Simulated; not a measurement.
# BFH₆Si (built from SMILES BF.[SiH4]): search for a transition state

Is there a first-order saddle for this four-centre ligand exchange, which should form B1–Si6, F2–H5 and break B1–F2, H5–Si6, and which two structures does it connect?

The runs use an electronic-structure code, Gaussian basis; PBE0-D4, def2-SVP first, then def2-TZVP.

152 further runs of the same task are left out: 152 set aside as unsound or not needed.

## Step 1: Starting geometry

The guess: 9 atoms, charge 0, spin multiplicity 1.

Atoms are counted from 1 here; the program's logs count them from 0.

Bond lengths: B1–H3 1.177 Å, B1–H4 1.177 Å, B1–H5 1.307 Å, B1–Si6 2.049 Å, F2–H5 1.135 Å, Si6–H7 1.473 Å, Si6–H8 1.473 Å, Si6–H9 1.465 Å. Angles: H3–B1–H4 116.3°, H3–B1–H5 118.3°, H3–B1–Si6 113.7°, H4–B1–H5 118.3°, H4–B1–Si6 113.7°, H5–B1–Si6 66.6°, B1–H5–F2 90.2°, B1–Si6–H7 117.4°, B1–Si6–H8 117.5°, B1–Si6–H9 105.1°, H7–Si6–H8 104.5°, H7–Si6–H9 105.6°, H8–Si6–H9 105.6°.

Coordinates:

```xyz
9
BFH6Si
B    -0.12330   -0.23830   -0.98360
F    -1.54110   -1.21100   -0.75770
H     0.62970   -1.01080   -1.45350
H    -0.51900    0.60600   -1.70120
H    -0.90080   -0.64220   -0.01330
Si    0.44850    0.45030    0.85980
H     0.86350   -0.54970    1.85810
H    -0.49240    1.32290    1.58280
H     1.63490    1.27270    0.60860
```

Distances that are to change: B1–Si6 2.05 Å, F2–H5 1.13 Å, B1–F2 1.73 Å, H5–Si6 1.94 Å.

## Step 2: Constrained relaxation of the guess

Input file hold/in.yaml:

```yaml
crystal:
  periodic: [false, false, false]
  atoms:
    - {symbol: B, position_ang: [-0.123300, -0.238300, -0.983600]}
    - {symbol: F, position_ang: [-1.541100, -1.211000, -0.757700]}
    - {symbol: H, position_ang: [0.629700, -1.010800, -1.453500]}
    - {symbol: H, position_ang: [-0.519000, 0.606000, -1.701200]}
    - {symbol: H, position_ang: [-0.900800, -0.642200, -0.013300]}
    - {symbol: Si, position_ang: [0.448500, 0.450300, 0.859800]}
    - {symbol: H, position_ang: [0.863500, -0.549700, 1.858100]}
    - {symbol: H, position_ang: [-0.492400, 1.322900, 1.582800]}
    - {symbol: H, position_ang: [1.634900, 1.272700, 0.608600]}
basis:
  gaussian: {orbitals: def2-SVP}
hamiltonian: {xc: pbe0, dispersion: d4}
relax: {f_tol: 0.04, max_steps: 150, escape_saddle: false, constraints: [{distance: [0, 5]}, {distance: [1, 4]}, {distance: [0, 1]}, {distance: [4, 5]}]}
```

Command:

```bash
dft run in.yaml --threads 2 --pin off --events-out ev --progress --plain --max-ram 4352MiB
```

Further steps of the session: Force constants to start from; Saddle search in the small basis; Saddle search in triple zeta; Vibrations at the point found; Relaxing after a step of 0.30 Å one way along the mode; Relaxing after a step of 0.30 Å the other way along the mode.

**Question.** What will these runs give? Wanted: imaginary mode; barrier from the start side; barrier from the end side; energy of the step; pairs that change; zero-point energy at the saddle.

The runs gave:

| quantity | value |
| --- | --- |
| imaginary mode | 1019i cm⁻¹ |
| barrier from the start side | 2.002 eV |
| barrier from the end side | 0.499 eV |
| energy of the step | +1.502 eV |
| pairs that change | B1–Si6 formed, F2–H5 formed, B1–F2 broken, H5–Si6 broken |
| zero-point energy at the saddle | 1.476 eV |

In words: The point has a single imaginary mode (1019i cm⁻¹), as a transition state must. Going downhill both ways gives the intended start and end. At PBE0-D4/def2-TZVP the electronic barrier is 2.002 eV, about 78 kT at 298 K, and the step runs 1.502 eV uphill. With so stiff a mode tunnelling counts: Wigner's rough correction is a factor of 2.0 at 298 K. A step off the saddle overshot and began above it in energy, so the link to its end is likely but not proven. Lower complexes than these ends may exist.

Run times: 160 of the runs behind this (inputs of 2 to 9 atoms) took 0.1 to 81 s of wall time each (median 1.9 s), on 2 threads of Arm Neoverse V1. Among them: PBE0-D4/def2-SVP (5 runs, 9 atoms), 0.8 to 47 s each; PBE0-D4/def2-TZVP relaxation (4 runs, 2 to 7 atoms), 0.95 to 6.5 s each; PBE0-D4/def2-TZVP vibrational analysis (7 runs, 2 to 9 atoms), 1.3 to 81 s each; PBE0-D4/def2-TZVP (2 runs, 9 atoms), 38 to 79 s each. The times give a sense of scale, and aren't a controlled comparison. The hosts were shared with other jobs. The program was a development build.
